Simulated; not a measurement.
**singlet CH5N: levels of theory compared**

Aim: a comparison of 6 runs (BHLYP/STO-3G, PBE/STO-3G, PBE0/STO-3G, MP2/STO-3G, BCCD(T)/STO-3G, FCI/STO-3G) of singlet CH5N. 

The results are computed with an electronic-structure code.

3 further runs of the same task are left out: 3 set aside as unsound or not needed.

**1. The molecule**

CH5N has 7 atoms, charge 0, and is taken as a singlet. As SMILES of the parent species, `C[NH2+]`. The coordinates come from a GFN2-xTB relaxation. That shape belongs to the parent species and isn't relaxed for this state.

Bond lengths: C1–N2 1.371 Å, C1–H3 1.120 Å, C1–H4 1.097 Å, C1–H5 1.101 Å, N2–H6 1.016 Å, N2–H7 1.015 Å. Angles: C1–N2–H6 121.4°, C1–N2–H7 121.3°, N2–C1–H3 112.0°, N2–C1–H4 112.3°, N2–C1–H5 112.0°, H6–N2–H7 117.3°, H3–C1–H4 104.0°, H3–C1–H5 101.6°, H4–C1–H5 114.2°.

**2. A single-point energy at BHLYP/STO-3G (run 1)**

Contents of job.yaml:

```yaml
crystal:
  periodic: [false, false, false]
  atoms:
    - {symbol: C, position_ang: [-0.462560, -0.138660, -0.285360]}
    - {symbol: "N", position_ang: [0.692050, 0.225590, 0.358220]}
    - {symbol: H, position_ang: [-1.108030, -0.795050, 0.352270]}
    - {symbol: H, position_ang: [-0.268480, -0.745380, -1.178410]}
    - {symbol: H, position_ang: [-1.126230, 0.722360, -0.460410]}
    - {symbol: H, position_ang: [1.556910, -0.290290, 0.225630]}
    - {symbol: H, position_ang: [0.716330, 1.021440, 0.988060]}
basis:
  gaussian: {orbitals: STO-3G}
hamiltonian: {xc: {name: BHLYP}}
accuracy: high
```

On the command line:

```
$ dft run job.yaml --threads 1 --pin off --max-ram 2610MiB --events-out events.jsonl --progress --plain --runs-dir runs
```

The log of the run:

```text
Warning: RAYON_NUM_THREADS=1 ignored (pool sized by the plan → 1); use --threads N
Functional definition: BHLYP
  name "BHLYP"
  parameter a = 0.5
  exchange = (1 - a)*b88_x + a*exact_x
  correlation = lyp_c
254 factors; integrals over basis functions are off by at most 7.9e-9 eV
mean field evaluation 1: about -2572.6012 eV, gradient 1.3e1 eV
mean field evaluation 2: about -2572.9836 eV, gradient 5.9e0 eV
mean field evaluation 4: about -2573.0755 eV, gradient 5.8e-2 eV
mean field evaluation 8: about -2573.1029 eV, gradient 1.8e-4 eV
mean field -2573.10290111 eV, -94.5597875040 hartree, gradient 9.2e-9 eV, S^2 0.000000; 0 other end points of the search recorded, 0 dependent functions left out
reference -2573.10292005 eV, -94.5597882001 hartree; 9, 9 occupied and 6, 6 virtual orbitals, 254 factors
Total energy: -2573.10292005 eV, -94.5597882001 hartree
```

Wall time 0.87 s (1 thread of Arm Neoverse V1, shared host); peak memory 0.091 GiB.

**3. The energy at PBE/STO-3G (run 2)**

Contents of in.yaml:

```yaml
crystal:
  periodic: [false, false, false]
  atoms:
    - {symbol: C, position_ang: [-0.462560, -0.138660, -0.285360]}
    - {symbol: "N", position_ang: [0.692050, 0.225590, 0.358220]}
    - {symbol: H, position_ang: [-1.108030, -0.795050, 0.352270]}
    - {symbol: H, position_ang: [-0.268480, -0.745380, -1.178410]}
    - {symbol: H, position_ang: [-1.126230, 0.722360, -0.460410]}
    - {symbol: H, position_ang: [1.556910, -0.290290, 0.225630]}
    - {symbol: H, position_ang: [0.716330, 1.021440, 0.988060]}
basis:
  gaussian:
    orbitals: STO-3G
hamiltonian:
  xc: {name: PBE}
accuracy: high
```

On the command line:

```
$ dft run in.yaml --threads 1 --pin off --max-ram 2610MiB --events-out events.jsonl --progress --plain --runs-dir runs
```

The log of the run:

```text
Warning: RAYON_NUM_THREADS=1 ignored (pool sized by the plan → 1); use --threads N
Functional definition: PBE
  name "PBE"
  parameter kappa = 0.804
  parameter beta = 0.06672455060314922
  exchange = pbe_x(kappa = kappa, mu = beta*pi^2/3)
  correlation = pbe_c(beta = beta)
254 factors; integrals over basis functions are off by at most 7.9e-9 eV
mean field evaluation 1: about -2570.4817 eV, gradient 1.3e1 eV
mean field evaluation 2: about -2570.4498 eV, gradient 1.4e1 eV
mean field evaluation 4: about -2570.9593 eV, gradient 6.8e-2 eV
mean field evaluation 8: about -2570.9007 eV, gradient 5.1e-4 eV
mean field evaluation 16: about -2570.9007 eV, gradient 3.4e-8 eV
mean field -2570.90065138 eV, -94.4788563192 hartree, gradient 3.4e-8 eV, S^2 0.000000; 0 other end points of the search recorded, 0 dependent functions left out
reference -2570.90065343 eV, -94.4788563943 hartree; 9, 9 occupied and 6, 6 virtual orbitals, 254 factors
Total energy: -2570.90065343 eV, -94.4788563943 hartree
```

Run time: 0.95 s. Hardware: 1 thread of Arm Neoverse V1, shared host; peak memory 0.091 GiB.

**4. The energy at PBE0/STO-3G (run 3)**

in.yaml: that of step 3 with these lines changed.

```diff
@@ -4,3 +4,3 @@
     - {symbol: C, position_ang: [-0.462560, -0.138660, -0.285360]}
-    - {symbol: "N", position_ang: [0.692050, 0.225590, 0.358220]}
+    - {symbol: N, position_ang: [0.692050, 0.225590, 0.358220]}
     - {symbol: H, position_ang: [-1.108030, -0.795050, 0.352270]}
@@ -11,6 +11,4 @@
 basis:
-  gaussian:
-    orbitals: STO-3G
-hamiltonian:
-  xc: {name: PBE}
+  gaussian: {orbitals: STO-3G}
+hamiltonian: {xc: {name: PBE0}}
 accuracy: high
```

On the command line:

```
$ dft run in.yaml --threads 1 --pin off --max-ram 2610MiB --events-out events.jsonl --progress --plain --runs-dir runs
```

The log of the run:

```text
Warning: RAYON_NUM_THREADS=1 ignored (pool sized by the plan → 1); use --threads N
Functional definition: PBE0
  name "PBE0"
  parameter a = 0.25
[... 2 set-up lines as earlier in the session ...]
  exchange = (1 - a)*pbe_x(kappa = kappa, mu = beta*pi^2/3) + a*exact_x
[... 1 set-up line as earlier in the session ...]
254 factors; integrals over basis functions are off by at most 7.9e-9 eV
mean field evaluation 1: about -2571.2816 eV, gradient 1.3e1 eV
mean field evaluation 2: about -2571.5191 eV, gradient 9.1e0 eV
mean field evaluation 4: about -2571.7360 eV, gradient 2.3e-1 eV
mean field evaluation 8: about -2571.7204 eV, gradient 7.5e-4 eV
mean field -2571.72036273 eV, -94.5089801558 hartree, gradient 2.9e-8 eV, S^2 0.000000; 0 other end points of the search recorded, 0 dependent functions left out
reference -2571.72036427 eV, -94.5089802122 hartree; 9, 9 occupied and 6, 6 virtual orbitals, 254 factors
Total energy: -2571.72036427 eV, -94.5089802122 hartree
```

Run time: 0.95 s. Hardware: 1 thread of Arm Neoverse V1, shared host; peak memory 0.091 GiB.

Runs 4 to 5 aren't shown in full; the table further down has their settings and results.

**5. The energy at FCI/STO-3G (run 6)**

job.yaml: that of step 2 with these lines changed.

```diff
@@ -11,4 +11,7 @@
 basis:
-  gaussian: {orbitals: STO-3G}
-hamiltonian: {xc: {name: BHLYP}}
+  gaussian:
+    orbitals: STO-3G
+correlation:
+  method: fci
+  frozen_orbitals: {C: 1, H: 0, "N": 1}
 accuracy: high
```

On the command line:

```
$ dft run job.yaml --threads 1 --pin off --max-ram 2610MiB --events-out events.jsonl --progress --plain --runs-dir runs
```

The log of the run:

```text
Warning: RAYON_NUM_THREADS=1 ignored (pool sized by the plan → 1); use --threads N
Functional definition: HF
  name "HF"
  exchange = exact_x
  correlation = 0
254 factors; integrals over basis functions are off by at most 7.9e-9 eV
mean field evaluation 1: about -2557.3773 eV, gradient 1.3e1 eV
mean field evaluation 2: about -2557.4931 eV, gradient 1.3e1 eV
mean field evaluation 4: about -2558.0355 eV, gradient 6.2e-1 eV
mean field evaluation 8: about -2558.0367 eV, gradient 6.3e-7 eV
mean field -2558.03672845 eV, -94.0061158711 hartree, gradient 5.1e-8 eV, S^2 0.000000; 0 other end points of the search recorded, 0 dependent functions left out
2 core orbitals not correlated: weight in the atoms' cores, before any rotation towards them, 1.000 or more for the frozen orbitals, at most 0.000 for the correlated occupied ones
reference -2558.03672845 eV, -94.0061158711 hartree; 7, 7 occupied and 6, 6 virtual orbitals, 254 factors
state -2561.52377302 eV, -94.1342623955 hartree
Total energy: -2561.52377302 eV, -94.1342623955 hartree
```

It took 12 s on 1 thread of Arm Neoverse V1, shared host; peak memory 0.28 GiB.

**6. Overview of the runs**

| run | level | frozen core orbitals | energy (Eh) | wall time |
| --- | --- | --- | --- | --- |
| 1 | BHLYP/STO-3G | – | -94.559788 | 0.87 s |
| 2 | PBE/STO-3G | – | -94.478856 | 0.95 s |
| 3 | PBE0/STO-3G | – | -94.508980 | 0.95 s |
| 4 | MP2/STO-3G | 2 | -94.100425 | 0.08 s |
| 5 | BCCD(T)/STO-3G | 2 | -94.133960 | 0.16 s |
| 6 | FCI/STO-3G | 2 | -94.134262 | 12 s |

**7. Summary of results**

```
                                          quantity         value
                               run 6: total energy  -94.13426 Eh
run 6: correlation energy (2 core orbitals frozen)    -128.1 mEh
```

In words: Against full CI in this basis: MP2 +33.8 mEh; BCCD(T) +0.3 mEh. Totals of different functionals can't be ranked against each other. In runs 1, 2, 3, 4, 5, 6 the basis is minimal, so the values are rough. All runs together took 15 s, the longest 12 s.
